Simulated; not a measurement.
One change: `COCC=N` becomes `N=CCO`.

PBE0-D4/def2-TZVP geometries, multiplicity 1. Each molecule was computed in one conformer, which needn't be the lowest.

```
                                          property  `COCC=N`
              HOMO–LUMO gap (PBE0/def2-TZVPP) / eV      6.98
           HOMO–LUMO gap (ωB97M-V/def2-TZVPP) / eV     11.64
size of the dipole moment (ωB97M-V/def2-TZVPP) / D      1.83
             LUMO energy (ωB97M-V/def2-TZVPP) / eV      1.86
               HOMO energy (B3LYP/def2-TZVPP) / eV     -7.18
                HOMO energy (PBE0/def2-TZVPP) / eV     -7.39
```

Q: What does the change do to each property? (An estimate is asked.)

A: The calculation gave: 
```json
{"property": "HOMO–LUMO gap (PBE0/def2-TZVPP) / eV", "`N=CCO`": "7.40", "shift": "0.42"}
{"property": "HOMO–LUMO gap (ωB97M-V/def2-TZVPP) / eV", "`N=CCO`": "12.10", "shift": "0.46"}
{"property": "size of the dipole moment (ωB97M-V/def2-TZVPP) / D", "`N=CCO`": "3.18", "shift": "1.35"}
{"property": "LUMO energy (ωB97M-V/def2-TZVPP) / eV", "`N=CCO`": "1.86", "shift": "0.00"}
{"property": "HOMO energy (B3LYP/def2-TZVPP) / eV", "`N=CCO`": "-7.57", "shift": "-0.39"}
{"property": "HOMO energy (PBE0/def2-TZVPP) / eV", "`N=CCO`": "-7.82", "shift": "-0.43"}
```

Dipoles are sizes alone; their direction can turn.

B3LYP here is the variant with VWN-RPA as its local correlation; programs differ in this.

Positive LUMOs are unbound, so they and the gaps depend on the basis.

Wall times of runs on species here (9 to 12 atoms): PBE0-D4/def2-TZVPP single point (2 runs), 2.4 to 2.5 s each on 2 to 4 threads; B97M-V/def2-TZVPP single point, 9.5 s on 2 threads; wB97M-V/def2-TZVPP single point (2 runs), 10 s each on 2 to 4 threads; PBE0-D4/def2-TZVP relaxation (2 runs), 21 s each on 2 to 4 threads; PBE0-D4/def2-TZVP vibrational analysis, 1.7 min on 2 threads. The processor was Arm Neoverse V1. The hosts were shared, and the program was a development build.
